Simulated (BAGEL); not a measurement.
**HF/STO-3G (density fitting with qzvpp-jkfit) run of CH5AlS (AlH2(SMe))**

Aim: the energy change on altering one bond length of CH5AlS (AlH2(SMe)) at HF/STO-3G (density fitting with qzvpp-jkfit), from 2 runs. 

The calculation is run with BAGEL 1.2.2.

**1. The molecule**

CH5AlS has 8 atoms, charge 0, and is taken as a singlet. As SMILES, `[H][Al]([H])[S]C`. The shape comes from GFN2-xTB, which is rough for such elements, and wasn't checked as a minimum. This is one conformer, not always the lowest.

Bond lengths: Al1–S4 2.187 Å, S4–C5 1.850 Å, Al1–H2 1.539 Å, Al1–H3 1.538 Å, C5–H6 1.085 Å, C5–H7 1.085 Å, C5–H8 1.085 Å. Angles: Al1–S4–C5 103.0°, H2–Al1–S4 120.8°, H3–Al1–S4 120.9°, S4–C5–H6 110.4°, S4–C5–H7 105.8°, S4–C5–H8 110.1°, H2–Al1–H3 118.3°, H6–C5–H7 109.9°, H6–C5–H8 110.6°, H7–C5–H8 109.9°.

**2. The energy at HF/STO-3G (density fitting with qzvpp-jkfit)**

Contents of calc.json:

```json
{ "bagel": [

{
  "title": "molecule",
  "basis": "sto-3g",
  "df_basis": "qzvpp-jkfit",
  "angstrom": "true",
  "geometry": [
    { "atom": "Al", "xyz": [    0.658690,    1.222840,   -1.063900 ] },
    { "atom": "H", "xyz": [    2.196830,    1.209960,   -1.025640 ] },
    { "atom": "H", "xyz": [   -0.057820,    2.582300,   -1.130220 ] },
    { "atom": "S", "xyz": [   -0.477270,   -0.645380,   -1.004360 ] },
    { "atom": "C", "xyz": [   -0.560570,   -1.025390,    0.803810 ] },
    { "atom": "H", "xyz": [    0.438490,   -1.084330,    1.223620 ] },
    { "atom": "H", "xyz": [   -1.051480,   -1.989960,    0.880350 ] },
    { "atom": "H", "xyz": [   -1.146870,   -0.270040,    1.316340 ] }
  ]
},
{
  "title": "hf"
},
{
  "title": "print",
  "file": "orbitals.molden",
  "orbitals": "true"
}

]}
```

The run is started by

```bash
$ BAGEL_NUM_THREADS=1 BAGEL calc.json > calc.out
```

Log:

```text
* using 1 threads per process

  ===============================================================
  ===============================================================

  *** Geometry ***

  { "atom" : "Al", "xyz" : [      1.244744,      2.310833,     -2.010480 ] },
  { "atom" : "H", "xyz" : [      4.151407,      2.286493,     -1.938179 ] },
  { "atom" : "H", "xyz" : [     -0.109264,      4.879840,     -2.135806 ] },
  { "atom" : "S", "xyz" : [     -0.901910,     -1.219591,     -1.897965 ] },
  { "atom" : "C", "xyz" : [     -1.059324,     -1.937706,      1.518981 ] },
  { "atom" : "H", "xyz" : [      0.828626,     -2.049087,      2.312307 ] },
  { "atom" : "H", "xyz" : [     -1.987009,     -3.760479,      1.663620 ] },
  { "atom" : "H", "xyz" : [     -2.167270,     -0.510302,      2.487522 ] },

  Number of auxiliary basis functions:      421

  Since a DF basis is specified, we compute 2- and 3-index integrals:
    o Being stored without compression. Storage requirement is 0.003 GB

  Number of basis functions:       28
  Number of electrons      :       40

    * METHOD: MOLECULE                             0.12

  *** RHF ***

  === Nuclear Repulsion ===
   133.4464279885

      * DIIS with orbital gradients will be used.

  === RHF iteration (sto-3g) ===
      0       -672.45859643          0.01321523           0.01
      1       -672.51691974          0.00328485           0.01
      2       -672.52005334          0.00077215           0.01
      3       -672.52031487          0.00012209           0.01
      4       -672.52032004          0.00002139           0.01
      5       -672.52032028          0.00000439           0.01
      6       -672.52032029          0.00000046           0.01
      7       -672.52032029          0.00000010           0.01
      8       -672.52032029          0.00000002           0.01
      9       -672.52032029          0.00000000           0.01
    * SCF iteration converged.

    * Permanent dipole moment:
           (   -0.254026,    -0.386048,    -0.167689) a.u.

    * METHOD: HF                                   0.20

    * METHOD: PRINT                                0.00

  ===============================================================
```

It took 0.44 s on 1 thread of Arm Neoverse V1, shared host.

**3. The distorted shape, same level**

Contents of calc.json:

```json
{ "bagel": [

{
  "title": "molecule",
  "basis": "sto-3g",
  "df_basis": "qzvpp-jkfit",
  "angstrom": "true",
  "geometry": [
    { "atom": "Al", "xyz": [    0.725331,    1.526851,   -2.510451 ] },
    { "atom": "H", "xyz": [    2.263471,    1.513971,   -2.472191 ] },
    { "atom": "H", "xyz": [    0.008821,    2.886311,   -2.576771 ] },
    { "atom": "S", "xyz": [   -0.410629,   -0.341369,   -2.450911 ] },
    { "atom": "C", "xyz": [   -0.560570,   -1.025390,    0.803810 ] },
    { "atom": "H", "xyz": [    0.438490,   -1.084330,    1.223620 ] },
    { "atom": "H", "xyz": [   -1.051480,   -1.989960,    0.880350 ] },
    { "atom": "H", "xyz": [   -1.146870,   -0.270040,    1.316340 ] }
  ]
},
{ "title": "hf" },
{ "title": "print", "file": "orbitals.molden", "orbitals": "true" }

]}
```

The run is started by

```bash
$ BAGEL_NUM_THREADS=1 BAGEL calc.json > calc.out
```

Log:

```text
* using 1 threads per process

  ===============================================================
  ===============================================================

  *** Geometry ***

  { "atom" : "Al", "xyz" : [      1.370677,      2.885330,     -4.744065 ] },
  { "atom" : "H", "xyz" : [      4.277340,      2.860991,     -4.671764 ] },
  { "atom" : "H", "xyz" : [      0.016669,      5.454337,     -4.869391 ] },
  { "atom" : "S", "xyz" : [     -0.775976,     -0.645094,     -4.631551 ] },
  { "atom" : "C", "xyz" : [     -1.059324,     -1.937706,      1.518981 ] },
  { "atom" : "H", "xyz" : [      0.828626,     -2.049087,      2.312307 ] },
  { "atom" : "H", "xyz" : [     -1.987009,     -3.760479,      1.663620 ] },
  { "atom" : "H", "xyz" : [     -2.167270,     -0.510302,      2.487522 ] },

  Number of auxiliary basis functions:      421

  Since a DF basis is specified, we compute 2- and 3-index integrals:
    o Being stored without compression. Storage requirement is 0.003 GB

  Number of basis functions:       28
  Number of electrons      :       40

    * METHOD: MOLECULE                             0.12

  *** RHF ***

  === Nuclear Repulsion ===
   111.8253340894

      * DIIS with orbital gradients will be used.

  === RHF iteration (sto-3g) ===
      0       -671.93884393          0.02122665           0.01
      1       -671.82146111          0.03079977           0.01
      2       -672.21611091          0.00744191           0.01
      3       -672.22934327          0.00329246           0.01
      4       -672.23317107          0.00043737           0.01
      5       -672.23346533          0.00041070           0.01
      6       -672.23394311          0.00034881           0.01
      7       -672.23468898          0.00053890           0.01
      8       -672.23477562          0.00030279           0.01
      9       -672.23499653          0.00029311           0.01
     10       -672.23504596          0.00019876           0.01
     11       -672.23506407          0.00007961           0.01
     12       -672.23506543          0.00005009           0.01
     13       -672.23506640          0.00001239           0.01
     14       -672.23506647          0.00000093           0.01
     15       -672.23506647          0.00000043           0.01
     16       -672.23506647          0.00000033           0.01
     17       -672.23506647          0.00000017           0.01
     18       -672.23506647          0.00000004           0.01
     19       -672.23506647          0.00000001           0.01
    * SCF iteration converged.

    * Permanent dipole moment:
           (   -0.235188,    -0.395558,     0.116736) a.u.

    * METHOD: HF                                   0.32

    * METHOD: PRINT                                0.00

  ===============================================================
```

Wall time 0.56 s (1 thread of Arm Neoverse V1, shared host).

**4. Results**

Level: HF/STO-3G (density fitting with qzvpp-jkfit).

| quantity | value |
| --- | --- |
| first shape: total energy | -672.52032 Eh |
| first shape: dipole moment | 1.25 D |
| first shape: HOMO energy | -5.96 eV |
| first shape: LUMO energy | 8.06 eV |
| first shape: HOMO–LUMO gap | 14.02 eV |
| distorted shape: total energy | -672.23507 Eh |
| distorted shape: dipole moment | 1.21 D |
| distorted shape: HOMO energy | -4.22 eV |
| distorted shape: LUMO energy | 1.84 eV |
| distorted shape: HOMO–LUMO gap | 6.06 eV |
| energy change with the S4–C5 bond stretched from 1.850 to 3.329 Å | 7.762 eV |

What this shows: One bond (distorted shape) is far stretched, which a spin-restricted single reference describes badly; a broken-symmetry solution may lie lower. With the S4–C5 bond stretched from 1.850 to 3.329 Å the energy rises by 7.76 eV (749 kJ/mol). The first shape isn't relaxed at this level, so the change isn't measured from a minimum. A restricted reference can't describe the breaking bond well at this length. The minimal basis adds a large error of its own.
